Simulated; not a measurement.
A first try at a composite energy at a relaxed geometry of BClH, SMILES [BH]Cl, using the program, Python API.

`bclh.py`:
```python
'''Relax BClH cheaply, then refine its energy.'''

import itertools

import dft as az
from ase import Atoms
from ase.data import atomic_numbers, covalent_radii
import numpy as np

atoms = Atoms(['B', 'Cl', 'H'], positions=[
    [0.0735, -0.5876, -0.032],
    [0.9564, 0.8952, 0.6234],
    [-1.0408, -0.3724, -0.6047],
])
system = az.Crystal.molecule_from_ase(atoms)

setup = (
    system.calculation()
    .basis(gaussian='def2-SVP')
    .functional('PBE0', dispersion='d4')
    .spin('collinear', total=5)
)
symbols = [site.symbol for site in system.cartesian_sites]
start = np.array([site.position_ang for site in system.cartesian_sites], dtype=float)
summary = setup.relax(force_tolerance=0.01, max_steps=30).run(threads=1, pin='off').report
end = np.array(summary['positions_ang'])
# pairs closer than 1.2 times the sum of covalent radii, before or after
radius = [covalent_radii[atomic_numbers[s]] for s in symbols]
span = lambda where, i, j: np.linalg.norm(where[i] - where[j])
bonded = [(i, j) for i, j in itertools.combinations(range(len(symbols)), 2) if min(span(start, i, j), span(end, i, j)) < 1.2 * (radius[i] + radius[j])]
print('pair        before    after (A)')
for i, j in bonded:
    print(f'{symbols[i]}{i}-{symbols[j]}{j}'.ljust(10), f'{span(start, i, j):8.4f} {span(end, i, j):8.4f}')

minimum = az.Crystal.molecule()
for symbol, place in zip(symbols, end):
    minimum = minimum.atom(symbol, place.tolist())
at_minimum = minimum.calculation().spin('collinear', total=5)
# MP2 extrapolated to the basis limit, plus the small-basis difference CCSD(T) - MP2
level = lambda method, basis: at_minimum.basis(gaussian=basis).correlation(method).run(threads=1, pin='off').report
small, large, cluster = level('mp2', 'cc-pVDZ'), level('mp2', 'cc-pVTZ'), level('ccsd_t', 'cc-pVDZ')
corr = lambda each: (each['free_energy_ev'] - each['reference_energy_ev']) / 27.211386246
mp2_limit = (27 * corr(large) - 8 * corr(small)) / 19
pieces = {'HF / cc-pVTZ': large['reference_energy_ev'] / 27.211386246, 'MP2 correlation, DZ-TZ limit': mp2_limit, 'CCSD(T) - MP2 / cc-pVDZ': corr(cluster) - corr(small)}
for name, value in pieces.items():
    print(f'{name:32s} {value:14.6f} Ha')
print(f'{"sum":32s} {sum(pieces.values()):14.6f} Ha')
print('T1 diagnostic', round(cluster['correlation']['coupled_cluster']['t1_diagnostic'], 4))
```

```console
$ python bclh.py
pair        before    after (A)
B0-Cl1       1.8460   2.0368
B0-H2        1.2712   3.8724
HF / cc-pVTZ                        -484.442043 Ha
MP2 correlation, DZ-TZ limit          -0.210872 Ha
CCSD(T) - MP2 / cc-pVDZ               -0.026448 Ha
sum                                 -484.679363 Ha
T1 diagnostic 0.0118
```

The script ran to its end, but the result can't be trusted. Why?

The fault: the spin state is higher than the ground state's. The correction:

```diff
--- before
+++ after
@@ -20,3 +20,3 @@
     .functional('PBE0', dispersion='d4')
-    .spin('collinear', total=5)
+    .spin('collinear', total=1)
 )
@@ -24,3 +24,3 @@
 start = np.array([site.position_ang for site in system.cartesian_sites], dtype=float)
-summary = setup.relax(force_tolerance=0.01, max_steps=30).run(threads=1, pin='off').report
+summary = setup.relax(force_tolerance=0.01, max_steps=100).run(threads=1, pin='off').report
 end = np.array(summary['positions_ang'])
@@ -37,3 +37,3 @@
     minimum = minimum.atom(symbol, place.tolist())
-at_minimum = minimum.calculation().spin('collinear', total=5)
+at_minimum = minimum.calculation().spin('collinear', total=1)
 # MP2 extrapolated to the basis limit, plus the small-basis difference CCSD(T) - MP2
```

The mended script runs so:

Running `python bclh.py` prints:
```text
pair        before    after (A)
B0-Cl1       1.8460   1.7187
B0-H2        1.2712   1.2071
HF / cc-pVTZ                        -484.757668 Ha
MP2 correlation, DZ-TZ limit          -0.291655 Ha
CCSD(T) - MP2 / cc-pVDZ               -0.030048 Ha
sum                                 -485.079371 Ha
T1 diagnostic 0.0166
```

Reading the output:
- Total energies depend on the basis set; only differences at equal settings carry meaning.
- The sum leaves out core correlation, relativity, the Hartree-Fock basis error and zero-point energy; a DZ-TZ extrapolation is rough.
- The species is open-shell (spin multiplicity 2).
- Inner cores stay frozen, so this is valence correlation.
- For Al to Cl the sets with a tight d function, cc-pV(X+d)Z, are usual.
- An extrapolation from small basis sets is rough.
- Timing: 5.2 s on 1 thread of Intel(R) Xeon(R) 6975P-C (Granite Rapids), on a shared host, peak memory 0.19 GiB.

(A comment or docstring line of the script was reworded after the run, the code is as it ran; lines on the test bed's own set-up are left out of the output.)
